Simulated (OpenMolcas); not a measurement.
**doublet [P2H4]+, step by step**

Aim: a single-point energy (UHF/STO-3G), then the energy (CASSCF(3,3)/STO-3G), then the energy (CASPT2(3,3)/STO-3G), then a single-point energy (SC-NEVPT2(3,3)/STO-3G), then the energy (MRCI(3,3)/STO-3G) of doublet [P2H4]+. 

Program for the calculation: OpenMolcas 26.06.

## 1. The structure to begin with

[P2H4]+ has 6 atoms, charge +1, and is taken as a doublet. As SMILES of the parent species, `PP`. Geometry: relaxed at PBE0-D4/def2-TZVP. This is one conformer, not always the lowest. That shape belongs to the parent species and isn't relaxed for this state.

Bond lengths: P1–P2 2.227 Å, P1–H3 1.422 Å, P1–H4 1.422 Å, P2–H5 1.422 Å, P2–H6 1.422 Å. Angles: P1–P2–H5 93.6°, P1–P2–H6 93.6°, P2–P1–H3 93.6°, P2–P1–H4 93.6°, H5–P2–H6 92.0°, H3–P1–H4 92.0°.

## 2. The energy at UHF/STO-3G (run 1)

Contents of step1.inp:

```
&GATEWAY
 BasLib = $CurrDir
 Coord
 6
 bohr
 P      0.68993901    -1.98194476    -0.15552446
 P     -0.69012798     1.98251168     0.14758761
 H     -0.93919388    -2.87540727     1.78579119
 H     -1.08111232    -2.63219952    -2.06906113
 H      0.95015430     2.88107645    -1.78182276
 H      1.07034088     2.62596342     2.07302956
 Basis = STO-3G
 Group = NoSym

&SEWARD

&SCF
 UHF
 Charge = 1
 Spin = 2
 Scramble = 0.25
 PrOrbitals = 1 1
```

The basis set STO-3G is read from a file made from the Basis Set Exchange's data (not shown).

Run with:

```console
$ export MOLCAS_MEM=1860
$ pymolcas step1.inp > step1.log
```

Output, cut to the lines that bear on the results:

```text
--- Start Module: gateway ---
[...]
--- Stop Module: gateway /rc=_RC_ALL_IS_WELL_ ---
--- Start Module: seward ---
[...]
      Basis functions           22
--- Stop Module: seward /rc=_RC_ALL_IS_WELL_ ---
--- Start Module: scf ---
[...]
       Convergence after  18 Iterations
[...]
::    Total SCF energy                               -675.9253467277
[...]
      Total spin, S                                     0.5289749384
[...]
      Total electronic charge=   33.000000
      Total            charge=    1.000000
[...]
      Dipole Moment (debye):
      Origin of the operator (angstrom)=   -0.0000    0.0001   -0.0019
                   X=  9.0928E-05               Y= -1.4701E-04               Z=  3.4595E-03           Total=  3.4638E-03
      Center of Charge (angstrom)
[...]
--- Stop Module: scf /rc=_RC_ALL_IS_WELL_ ---
[...]
```

It took 1.9 s on 1 thread of Arm Neoverse V1, shared host; peak memory 0.37 GiB.

## 3. A single-point energy at CASSCF(3,3)/STO-3G (run 2)

Contents of step2.inp:

```
&gateway
 baslib
 $CurrDir
 coord
 6
 bohr
 P      0.68993901    -1.98194476    -0.15552446
 P     -0.69012798     1.98251168     0.14758761
 H     -0.93919388    -2.87540727     1.78579119
 H     -1.08111232    -2.63219952    -2.06906113
 H      0.95015430     2.88107645    -1.78182276
 H      1.07034088     2.62596342     2.07302956
 basis
 STO-3G
 group
 NoSym

&seward

&rasscf
 fileorb
 $CurrDir/step1.UnaOrb
 spin
 2
 nactel
 3 0 0
 inactive
 15
 ras2
 3
 orblisting
 Nothing
 orbappear
 Compact
```

The basis set STO-3G is read from a file made from the Basis Set Exchange's data (not shown).

Run with:

```console
$ export MOLCAS_MEM=1860
$ pymolcas step2.inp > step2.log
```

Output, cut to the lines that bear on the results:

```text
--- Start Module: gateway ---
[...]
--- Stop Module: gateway /rc=_RC_ALL_IS_WELL_ ---
--- Start Module: seward ---
[...]
      Basis functions           22
--- Stop Module: seward /rc=_RC_ALL_IS_WELL_ ---
--- Start Module: rasscf ---
[...]
      Number of active orbitals                  3
[...]
      Spin quantum number                      0.5
[...]
      Active orbitals                            3
[...]
      Number of CSFs                             8
[...]
      Number of root(s) required                 1
[...]
      Convergence after 10 iterations
[...]
      printout of CI-coefficients larger than  0.05 for root  1
      energy=    -675.935113
      conf/sym  111     Coeff  Weight
             1  2u0   0.98287 0.96603
             4  udu   0.15043 0.02263
             6  uud   0.08685 0.00754
             8  0u2   0.06166 0.00380
      Natural orbitals and occupation numbers for root  1
      sym 1:   1.962224   1.000000   0.037776
      ************************************************************************************************************************
      *                                                    Final results                                                     *
[...]
::    RASSCF root number  1 Total energy:   -675.93511314
[...]
      Total electronic charge=   33.000000
      Total            charge=    1.000000
[...]
      Dipole Moment (debye):
      Origin of the operator (angstrom)=   -0.0000    0.0001   -0.0019
                   X=  5.1507E-05               Y= -1.0369E-04               Z=  3.4661E-03           Total=  3.4680E-03
      Center of Charge (angstrom)
[...]
--- Stop Module: rasscf /rc=_RC_ALL_IS_WELL_ ---
[...]
```

It took 1.9 s on 1 thread of Arm Neoverse V1, shared host; peak memory 0.37 GiB.

## 4. A single-point energy at CASPT2(3,3)/STO-3G (run 3)

Contents of step3.input:

```
&GATEWAY
  BASLIB=$CurrDir
  COORD
  6
  bohr
  P      0.68993901    -1.98194476    -0.15552446
  P     -0.69012798     1.98251168     0.14758761
  H     -0.93919388    -2.87540727     1.78579119
  H     -1.08111232    -2.63219952    -2.06906113
  H      0.95015430     2.88107645    -1.78182276
  H      1.07034088     2.62596342     2.07302956
  BASIS=STO-3G
  GROUP=NoSym

&SEWARD

&RASSCF
  FILEORB=$CurrDir/step2.RasOrb
  SPIN=2
  NACTEL=3 0 0
  INACTIVE=15
  RAS2=3
  ORBLISTING=Nothing
  ORBAPPEAR=Compact

&CASPT2
  IMAGINARY=0.1
  FROZEN=10
```

The basis set STO-3G is read from a file made from the Basis Set Exchange's data (not shown).

Run with:

```console
$ export MOLCAS_MEM=1860
$ pymolcas step3.input > step3.log
```

Output, cut to the lines that bear on the results:

```text
--- Start Module: gateway ---
[...]
--- Stop Module: gateway /rc=_RC_ALL_IS_WELL_ ---
[...]
      Basis functions           22
[...]
--- Start Module: rasscf ---
[...]
      Number of active orbitals                  3
[...]
      Spin quantum number                      0.5
[...]
      Active orbitals                            3
[...]
      Number of CSFs                             8
[...]
      Number of root(s) required                 1
[...]
      Convergence after  4 iterations
[...]
      printout of CI-coefficients larger than  0.05 for root  1
      energy=    -675.935113
      conf/sym  111     Coeff  Weight
             1  2u0   0.98287 0.96603
             4  udu   0.15043 0.02263
             6  uud   0.08685 0.00754
             8  0u2   0.06166 0.00380
      Natural orbitals and occupation numbers for root  1
      sym 1:   1.962224   1.000000   0.037776
      ************************************************************************************************************************
      *                                                    Final results                                                     *
[...]
::    RASSCF root number  1 Total energy:   -675.93511314
[...]
      Total electronic charge=   33.000000
      Total            charge=    1.000000
[...]
      Dipole Moment (debye):
      Origin of the operator (angstrom)=   -0.0000    0.0001   -0.0019
                   X=  1.0539E-05               Y= -4.1404E-05               Z=  3.4716E-03           Total=  3.4718E-03
      Center of Charge (angstrom)
[...]
--- Stop Module: rasscf /rc=_RC_ALL_IS_WELL_ ---
--- Start Module: caspt2 ---
[...]
 ###    WARNING: User changed nr of frozen orbitals.                         ###
 ###############################################################################
[...]
      E2 (Variational):          -0.0719347216
      Total energy:            -676.0070478569
[...]
      Reference weight:           0.96081
[...]
::    CASPT2 Root  1     Total energy:   -676.00704786
[...]
--- Stop Module: caspt2 /rc=_RC_ALL_IS_WELL_ ---
[...]
```

Wall time 1.9 s (1 thread of Arm Neoverse V1, shared host); peak memory 0.37 GiB.

## 5. A single-point energy at SC-NEVPT2(3,3)/STO-3G (run 4)

Contents of step4.inp:

```
* H4P2 NEVPT2

&GATEWAY
  BasLib=$CurrDir
  Coord
  6
  bohr
  P      0.68993901    -1.98194476    -0.15552446
  P     -0.69012798     1.98251168     0.14758761
  H     -0.93919388    -2.87540727     1.78579119
  H     -1.08111232    -2.63219952    -2.06906113
  H      0.95015430     2.88107645    -1.78182276
  H      1.07034088     2.62596342     2.07302956
  Basis=STO-3G
  Group=NoSym

&SEWARD

&RASSCF
  FileOrb=$CurrDir/step2.RasOrb
  Spin=2
  Nactel=3 0 0
  Inactive=15
  Ras2=3
  OrbListing=Nothing
  OrbAppear=Compact

&CASPT2
  SC-NEVPT2
  Frozen=10
```

The basis set STO-3G is read from a file made from the Basis Set Exchange's data (not shown).

Run with:

```console
$ export MOLCAS_MEM=1860
$ pymolcas step4.inp > step4.log
```

Output, cut to the lines that bear on the results:

```text
--- Start Module: gateway ---
[...]
--- Stop Module: gateway /rc=_RC_ALL_IS_WELL_ ---
[...]
      Basis functions           22
[...]
--- Start Module: rasscf ---
[...]
      Number of active orbitals                  3
[...]
      Spin quantum number                      0.5
[...]
      Active orbitals                            3
[...]
      Number of CSFs                             8
[...]
      Number of root(s) required                 1
[...]
      Convergence after  4 iterations
[...]
      printout of CI-coefficients larger than  0.05 for root  1
      energy=    -675.935113
      conf/sym  111     Coeff  Weight
             1  2u0   0.98287 0.96603
             4  udu   0.15043 0.02263
             6  uud   0.08685 0.00754
             8  0u2   0.06166 0.00380
      Natural orbitals and occupation numbers for root  1
      sym 1:   1.962224   1.000000   0.037776
      ************************************************************************************************************************
      *                                                    Final results                                                     *
[...]
::    RASSCF root number  1 Total energy:   -675.93511314
[...]
      Total electronic charge=   33.000000
      Total            charge=    1.000000
[...]
      Dipole Moment (debye):
      Origin of the operator (angstrom)=   -0.0000    0.0001   -0.0019
                   X=  1.0539E-05               Y= -4.1404E-05               Z=  3.4716E-03           Total=  3.4718E-03
      Center of Charge (angstrom)
[...]
--- Stop Module: rasscf /rc=_RC_ALL_IS_WELL_ ---
--- Start Module: caspt2 ---
[...]
 ###    WARNING: User changed nr of frozen orbitals.                         ###
 ###############################################################################
[...]
      E2 (Variational):          -0.0718342714
[...]
      E2 (Variational):          -0.0715016662
      Total energy:            -676.0066148014
[...]
      Reference weight:           0.96058
[...]
::    SC-NEVPT2 Root  1     Total energy:   -676.00661480
[...]
--- Stop Module: caspt2 /rc=_RC_ALL_IS_WELL_ ---
[...]
```

Wall time 1.8 s (1 thread of Arm Neoverse V1, shared host); peak memory 0.37 GiB.

## 6. The energy at MRCI(3,3)/STO-3G (run 5)

Contents of step5.input:

```
&GATEWAY
BASLIB=$CurrDir
COORD
6
bohr
P      0.68993901    -1.98194476    -0.15552446
P     -0.69012798     1.98251168     0.14758761
H     -0.93919388    -2.87540727     1.78579119
H     -1.08111232    -2.63219952    -2.06906113
H      0.95015430     2.88107645    -1.78182276
H      1.07034088     2.62596342     2.07302956
BASIS=STO-3G
GROUP=NoSym
&SEWARD
&RASSCF
FILEORB=$CurrDir/step2.RasOrb
SPIN=2
NACTEL=3 0 0
INACTIVE=15
RAS2=3
ORBLISTING=Nothing
ORBAPPEAR=Compact
&MOTRA
LUMORB
FROZEN=10
&GUGA
ELECTRONS=13
SPIN=2
INACTIVE=5
ACTIVE=3
CIALL=1
&MRCI
SDCI
```

The basis set STO-3G is read from a file made from the Basis Set Exchange's data (not shown).

Run with:

```console
$ export MOLCAS_MEM=1860
$ pymolcas step5.input > step5.log
```

Output, cut to the lines that bear on the results:

```text
--- Start Module: gateway ---
[...]
--- Stop Module: gateway /rc=_RC_ALL_IS_WELL_ ---
[...]
      Basis functions           22
[...]
      Number of active orbitals                  3
[...]
      Spin quantum number                      0.5
[...]
      Active orbitals                            3
[...]
      Number of CSFs                             8
[...]
      Number of root(s) required                 1
[...]
      Convergence after  4 iterations
[...]
      printout of CI-coefficients larger than  0.05 for root  1
      energy=    -675.935113
      conf/sym  111     Coeff  Weight
             1  2u0   0.98287 0.96603
             4  udu   0.15043 0.02263
             6  uud   0.08685 0.00754
             8  0u2   0.06166 0.00380
      Natural orbitals and occupation numbers for root  1
      sym 1:   1.962224   1.000000   0.037776
      ************************************************************************************************************************
      *                                                    Final results                                                     *
[...]
::    RASSCF root number  1 Total energy:   -675.93511314
[...]
      Dipole Moment (debye):
      Origin of the operator (angstrom)=   -0.0000    0.0001   -0.0019
                   X=  1.0539E-05               Y= -4.1404E-05               Z=  3.4716E-03           Total=  3.4718E-03
      Center of Charge (angstrom)
[...]
      *** WARNING: Default frozen orbitals is overwritten by user input.
      *** Default values:  10
[...]
--- Start Module: guga ---
[...]
--- Stop Module: guga /rc=_RC_ALL_IS_WELL_ ---
--- Start Module: mrci ---
[...]
       (But an ACPF correction will be computed)
       USE THE DEFAULT ACPF G-VALUE GFAC=  0.15384615384615385
[...]
                      CI ENERGY:  -676.03579074
[...]
                ACPF CORRECTION:    -0.00754828
[...]
      Total electronic charge=   33.000000
      Total            charge=    1.000000
[...]
     ACPF CORRECTION:     -0.00754828
[...]
  CI State   1     Total energy:   -676.03579074     QDav:     -0.00904397     QACPF:     -0.00754828
[...]
--- Stop Module: mrci /rc=_RC_ALL_IS_WELL_ ---
[...]
```

Run time: 2 s. Hardware: 1 thread of Arm Neoverse V1, shared host; peak memory 0.37 GiB.

## 7. What came out

| quantity | value |
| --- | --- |
| run 1, UHF/STO-3G: total energy | -675.92535 Eh |
| run 1, UHF/STO-3G: HOMO energy (highest over α and β) | -15.52 eV |
| run 1, UHF/STO-3G: LUMO energy (lowest over α and β) | -4.92 eV |
| run 1, UHF/STO-3G: ⟨S²⟩ | 0.809 |
| run 2, CASSCF(3,3)/STO-3G: total energy | -675.93511 Eh |
| run 3, CASPT2(3,3)/STO-3G: total energy | -676.00705 Eh |
| run 4, SC-NEVPT2(3,3)/STO-3G: total energy | -676.00661 Eh |
| run 5, MRCI(3,3)/STO-3G: total energy | -676.03579 Eh |

In words: Mulliken charges (run 1, UHF/STO-3G) run from -0.01 on H3 to +0.52 on P1. Mulliken charges (run 2, CASSCF(3,3)/STO-3G) run from -0.01 on H3 to +0.52 on P1; they depend strongly on the basis. Mulliken charges (run 3, CASPT2(3,3)/STO-3G) of the CASSCF density run from -0.01 on H3 to +0.52 on P1; they depend strongly on the basis. Mulliken charges (run 4, SC-NEVPT2(3,3)/STO-3G) of the CASSCF density run from -0.01 on H3 to +0.52 on P1; they depend strongly on the basis.
